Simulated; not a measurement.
Job for the program: U-CCSD(T)/def2-TZVPP on SO, 2S+1 = 3, a spin state set in the input, which need not be the lowest, a point of a bond scan (R = 1.479 Å).

Input:
```yaml
crystal:
  periodic: [false, false, false]
  atoms:
    - {symbol: O, position_ang: [0.00000000, 0.00000000, 0.00000000]}
    - {symbol: S, position_ang: [0.00000000, 0.00000000, 1.47938500]}
basis:
  gaussian:
    orbitals: def2-TZVPP
magnetization: {spin_polarized: true, initial_magnetization: 2}
correlation: {method: ccsd_t, electrons: valence}
output: {orbitals: {seedname: ./end}}
```

Q: What total energy does the run end on?

A: -472.8103 hartree (reference determinant -472.4049, T1 diagnostic 0.020).

Q: How many basis functions does it have, and what does it roughly cost on one machine?

A: 73 functions; very roughly 6 core-seconds.
